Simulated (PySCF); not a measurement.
Gas-phase reaction: CH3COOH + 2 C3H6 (cyclic) → 2 C2H2 (acetylene) + 2 CH3OCH3

Method: PySCF energies plus ideal-gas RRHO corrections (1 bar). 'Table' is the NASA 1993 thermochemical table (part measured, part estimated). † marks an energy on the PBE0/def2-TZVP geometry and frequencies. CCSD(T) freezes the core. All species are closed-shell singlets. B3LYP is the form with VWN-RPA correlation. CCSD(T) isn't extrapolated to the basis-set limit; its ΔH°(298 K) is 443.9 kJ in def2-SVP and 411.6 kJ in def2-TZVPP. The harmonic model lacks anharmonicity and excited electronic states, which grow with temperature; levels with a mode under 35 cm⁻¹ are left out. Internal rotation in CH3COOH, CH3OCH3 is treated as a harmonic vibration of one conformer, which makes the entropy rough.

log10 K (1 bar standard state):

```tsv
T (K)	table	B3LYP/def2-TZVP†	BLYP/def2-TZVP†	CCSD(T)/def2-TZVPP†
500	-33.7	-32.9	-29.6	-34.1
800	-17.2	-17.0	-15.0	-17.8
1400	-5.6	-5.7	-4.5	-6.1
1800	-2.2	-2.4	-1.5	-2.7
2000	-1.1	-1.2	-0.4	-1.5
```
Ten kJ in ΔG° is worth 1.04 decades in K at 500 K and 0.26 at 2000 K.
